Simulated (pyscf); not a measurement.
Four-centre exchange: F–Nb(F)(F)(F)–F + H₂ → HF + F–NbH(F)(F)–F

Gas phase, singlet surface, charge 0. Bonds broken: F1–Nb2, H7–H8. Bonds formed: F1–H7, Nb2–H8. PySCF, gas phase, ωB97X-D3(BJ)/def2-SVP geometries.

Transition state (Å):

```xyz
8

F      0.7905     0.0037     0.3597
Nb    -1.2344     0.1394    -0.3384
F     -1.0563    -1.5902    -0.9788
F     -2.8796     0.2886    -1.1410
F     -1.5713    -0.1886     1.4307
F     -1.0520     1.9836    -0.3156
H      0.7628     0.2133    -0.7611
H      0.1745     0.3734    -1.6092
```

One imaginary mode, 884i cm⁻¹; descent along it reached the two sides named, in the forms told below.

```tsv
bond	change	reactant side (Å)	saddle	product side
F1–Nb2	breaks	1.854	2.146	2.395
H7–H8	breaks	0.762	1.045	2.000
F1–H7	forms	2.424	1.141	0.934
Nb2–H8	forms	2.542	1.912	1.755
```

Electronic energies relative to the separated reactants (kcal/mol):

```csv
level,barrier,reaction energy,reverse barrier
ωB97X-D3(BJ)/def2-TZVP,35.2,+35.1,0.1
PBE/def2-TZVP,32.1,+36.1,-4.1
r²SCAN/def2-TZVP,33.2,+38.7,-5.5
B3LYP-D3(BJ)/def2-TZVP,35.3,+35.1,0.2
PBE0-D3(BJ)/def2-TZVP,32.7,+33.4,-0.7
M06-2X/def2-TZVP,34.8,+32.5,2.3
ωB97M-D3(BJ)/def2-TZVP,35.1,+33.4,1.7
HF/def2-TZVP,47.6,+30.1,17.5
```

With ωB97M-D3(BJ)/def2-TZVP energies and thermal terms (ideal gas, 1 atm, RRHO with modes under 100 cm⁻¹ raised to 100, one conformer, R ln 2 for chiral ones without a mode under 150 cm⁻¹), in kcal/mol:

```
T (K)   ΔH‡   ΔG‡     ΔH     ΔG
-----  ----  ----  -----  -----
298    36.5  44.4  +35.7  +33.5
600    35.4  52.9  +35.0  +31.6
900    35.0  61.8  +34.5  +30.0
1200   35.1  70.7  +34.2  +28.5
```

On the product side the descent ends in an adduct with a F–Nb contact, 6.5 kcal/mol under the separated species and 6.7 kcal/mol under the saddle at ωB97X-D3(BJ)/def2-TZVP. At PBE, r²SCAN, PBE0-D3(BJ) the saddle lies under the separated products, which points to a path from their complex (located at ωB97X-D3(BJ) alone), and parting the products costs more than the saddle. What is counted as broken (F–Nb) persists as a longer contact in the product adduct; parting that adduct is a step of its own. At the saddle there is also a short H–Nb contact that neither side keeps. One saddle was located; it need not be the lowest between these sides. Elements past Kr carry the def2 core potentials, without spin-orbit coupling.
